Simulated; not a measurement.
Molecular dynamics of ClH4OSi

Input file:

```yaml
crystal:
  periodic: [false, false, false]
  atoms:
    - { symbol: Si, position_ang: [-0.011148, -0.019482, -0.070263] }
    - { symbol: H, position_ang: [-0.025605, 0.018046, 1.861117] }
    - { symbol: H, position_ang: [1.401619, 0.069089, -0.493476] }
    - { symbol: O, position_ang: [-0.794181, 1.277097, -0.732226] }
    - { symbol: H, position_ang: [-1.756608, 1.320683, -0.666241] }
    - { symbol: H, position_ang: [-0.648811, -1.316415, -0.417705] }
    - { symbol: Cl, position_ang: [-0.016565, -0.029416, 3.295191] }
magnetization:
  spin_polarized: true
  initial_magnetization: 1
basis:
  gaussian: { orbitals: def2-mTZVP }
hamiltonian:
  xc: b3lyp
md:
  timestep: 0.5
  n_steps: 200
  ensemble: nve
  temperature: 300.0
  initial_velocities: maxwell_boltzmann
  seed: 7735
```

Command:

```bash
$ dft run input.yaml --threads 2 --pin off --max-ram 3072MiB --backend cpu --events-out ev --progress --plain --runs-dir out
```

It starts at the highest image of a converged band, a first-order saddle point between two minima.

Output, in part (one step line in 7, the closing report, with atoms numbered from 0):

```
md step     0: t =     0.00 fs  T =   300.0 K  F+E_penalty+E_count = -22514.20396383 eV  E_kin = 0.193890 eV  conserved = -22514.01007383 eV  (28 SCF iters)
md step     7: t =     3.50 fs  T =   226.6 K  F+E_penalty+E_count = -22514.15636090 eV  E_kin = 0.146442 eV  conserved = -22514.00991933 eV  (26 SCF iters)
md step    14: t =     7.00 fs  T =    85.9 K  F+E_penalty+E_count = -22514.06495271 eV  E_kin = 0.055541 eV  conserved = -22514.00941130 eV  (26 SCF iters)
md step    21: t =    10.50 fs  T =    65.6 K  F+E_penalty+E_count = -22514.05168621 eV  E_kin = 0.042390 eV  conserved = -22514.00929583 eV  (26 SCF iters)
md step    28: t =    14.00 fs  T =   162.3 K  F+E_penalty+E_count = -22514.11456923 eV  E_kin = 0.104918 eV  conserved = -22514.00965122 eV  (26 SCF iters)
md step    35: t =    17.50 fs  T =   228.3 K  F+E_penalty+E_count = -22514.15759694 eV  E_kin = 0.147582 eV  conserved = -22514.01001450 eV  (27 SCF iters)
md step    42: t =    21.00 fs  T =   195.0 K  F+E_penalty+E_count = -22514.13597173 eV  E_kin = 0.126033 eV  conserved = -22514.00993906 eV  (29 SCF iters)
md step    49: t =    24.50 fs  T =   123.8 K  F+E_penalty+E_count = -22514.08952941 eV  E_kin = 0.080004 eV  conserved = -22514.00952504 eV  (26 SCF iters)
md step    56: t =    28.00 fs  T =   105.2 K  F+E_penalty+E_count = -22514.07731510 eV  E_kin = 0.067973 eV  conserved = -22514.00934223 eV  (26 SCF iters)
md step    63: t =    31.50 fs  T =   143.3 K  F+E_penalty+E_count = -22514.10217676 eV  E_kin = 0.092641 eV  conserved = -22514.00953553 eV  (27 SCF iters)
md step    70: t =    35.00 fs  T =   205.3 K  F+E_penalty+E_count = -22514.14263364 eV  E_kin = 0.132693 eV  conserved = -22514.00994040 eV  (27 SCF iters)
md step    77: t =    38.50 fs  T =   213.8 K  F+E_penalty+E_count = -22514.14817405 eV  E_kin = 0.138167 eV  conserved = -22514.01000662 eV  (27 SCF iters)
md step    84: t =    42.00 fs  T =   135.6 K  F+E_penalty+E_count = -22514.09721356 eV  E_kin = 0.087632 eV  conserved = -22514.00958198 eV  (26 SCF iters)
md step    91: t =    45.50 fs  T =    84.0 K  F+E_penalty+E_count = -22514.06363934 eV  E_kin = 0.054314 eV  conserved = -22514.00932503 eV  (24 SCF iters)
md step    98: t =    49.00 fs  T =   121.6 K  F+E_penalty+E_count = -22514.08804924 eV  E_kin = 0.078562 eV  conserved = -22514.00948765 eV  (26 SCF iters)
md step   105: t =    52.50 fs  T =   209.2 K  F+E_penalty+E_count = -22514.14513394 eV  E_kin = 0.135200 eV  conserved = -22514.00993417 eV  (26 SCF iters)
md step   112: t =    56.00 fs  T =   231.4 K  F+E_penalty+E_count = -22514.15953449 eV  E_kin = 0.149525 eV  conserved = -22514.01000971 eV  (32 SCF iters)
md step   119: t =    59.50 fs  T =   183.0 K  F+E_penalty+E_count = -22514.12794727 eV  E_kin = 0.118272 eV  conserved = -22514.00967554 eV  (26 SCF iters)
md step   126: t =    63.00 fs  T =   147.6 K  F+E_penalty+E_count = -22514.10483400 eV  E_kin = 0.095396 eV  conserved = -22514.00943817 eV  (26 SCF iters)
md step   133: t =    66.50 fs  T =   139.1 K  F+E_penalty+E_count = -22514.09931101 eV  E_kin = 0.089880 eV  conserved = -22514.00943059 eV  (26 SCF iters)
md step   140: t =    70.00 fs  T =   178.4 K  F+E_penalty+E_count = -22514.12510788 eV  E_kin = 0.115284 eV  conserved = -22514.00982375 eV  (27 SCF iters)
md step   147: t =    73.50 fs  T =   187.5 K  F+E_penalty+E_count = -22514.13112432 eV  E_kin = 0.121200 eV  conserved = -22514.00992430 eV  (26 SCF iters)
md step   154: t =    77.00 fs  T =   172.0 K  F+E_penalty+E_count = -22514.12094235 eV  E_kin = 0.111193 eV  conserved = -22514.00974976 eV  (26 SCF iters)
md step   161: t =    80.50 fs  T =   137.9 K  F+E_penalty+E_count = -22514.09858484 eV  E_kin = 0.089140 eV  conserved = -22514.00944533 eV  (25 SCF iters)
md step   168: t =    84.00 fs  T =   134.7 K  F+E_penalty+E_count = -22514.09649286 eV  E_kin = 0.087062 eV  conserved = -22514.00943074 eV  (26 SCF iters)
md step   175: t =    87.50 fs  T =   179.2 K  F+E_penalty+E_count = -22514.12559366 eV  E_kin = 0.115830 eV  conserved = -22514.00976327 eV  (26 SCF iters)
md step   182: t =    91.00 fs  T =   213.8 K  F+E_penalty+E_count = -22514.14815129 eV  E_kin = 0.138183 eV  conserved = -22514.00996844 eV  (32 SCF iters)
md step   189: t =    94.50 fs  T =   197.1 K  F+E_penalty+E_count = -22514.13722267 eV  E_kin = 0.127399 eV  conserved = -22514.00982342 eV  (27 SCF iters)
md step   196: t =    98.00 fs  T =   177.1 K  F+E_penalty+E_count = -22514.12403111 eV  E_kin = 0.114443 eV  conserved = -22514.00958849 eV  (25 SCF iters)
md step   200: t =   100.00 fs  T =   191.8 K  F+E_penalty+E_count = -22514.13373958 eV  E_kin = 0.123929 eV  conserved = -22514.00981009 eV  (29 SCF iters)
Total energy: -22514.13400249 eV, -827.3791639634 hartree
Atom 0 at    -0.011857    -0.040745    -0.260454 Å, force    -1.043947     1.098926    -0.783153 eV/Å
Atom 1 at    -0.087262    -0.101481     2.201075 Å, force     0.024050     0.009647    -0.072963 eV/Å
Atom 2 at     1.390507     0.211175    -0.649994 Å, force     0.124246    -0.109797     0.042391 eV/Å
Atom 3 at    -0.824243     1.328530    -0.871233 Å, force     0.062533    -0.513661     0.504881 eV/Å
Atom 4 at    -1.795057     1.439480    -0.817344 Å, force     0.694935    -0.350496     0.068775 eV/Å
Atom 5 at    -0.611547    -1.244471    -0.909004 Å, force     0.152344    -0.122244     0.166346 eV/Å
Atom 6 at    -0.000333    -0.041848     3.521654 Å, force    -0.014161    -0.012375     0.073724 eV/Å
Dipole moment:    -0.240273    -0.113218    -0.417897 e Å
```

The run went to its last step. The conserved energy stayed within 0.12 meV per atom of its start (net change 0.038 meV per atom), so the integration is sound. A run of 0.1 ps of so small a system gives no equilibrium averages.

Between its relaxed ends the band would form H2–Cl7 and break Si1–H2. These pairs go: H2–Cl7 1.43 → 1.32 Å, Si1–H2 1.93 → 2.46 Å. In the last frame they stand as after the step (other bonds may differ from the relaxed reactants and products). It ends as ClH + H3OSi. Pairs count as bonded within 1.25 times the sum of covalent radii (0.12 Å more for H–H).

Last frame:

```xyz
7
Properties=species:S:1:pos:R:3
Si -0.012 -0.041 -0.261
H -0.087 -0.102 2.201
H 1.391 0.211 -0.650
O -0.824 1.329 -0.871
H -1.795 1.440 -0.817
H -0.612 -1.244 -0.909
Cl 0.000 -0.042 3.522
```

The run took 7.1 min on 2 threads of Intel(R) Xeon(R) Platinum 8259CL CPU @ 2.50GHz (Skylake/Cascade Lake), on a shared host, peak memory 0.21 GiB.
